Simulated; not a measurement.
`C[C@H]1O[C@H](S)S1`, charge 0, multiplicity 1.

Question: Give a relaxed structure at PBE0-D4/def2-TZVP. (Estimate.)

Answer: Computed: 
Z-matrix (Å, degrees):
```
C
C 1 1.500
H 1 1.091 2 110.8
H 1 1.094 2 109.5 3 120.4
H 1 1.092 2 110.2 3 -120.6
O 2 1.427 1 112.7 3 -56.6
S 2 1.834 1 116.5 3 49.6
H 2 1.094 1 111.3 3 178.7
C 6 1.414 2 99.7 1 119.6
S 9 1.791 6 115.7 2 125.0
H 9 1.094 6 111.5 2 -115.8
H 10 1.343 9 96.0 6 -66.2
```
This is one stationary point; other conformers may exist.

Wall-clock time of a run on this molecule (12 atoms): PBE0-D4/def2-TZVP relaxation, 12 s. It ran on one NVIDIA H100 GPU, with 2 threads of AMD EPYC 7R13. The host and GPU were shared with other jobs. The program was a development build.
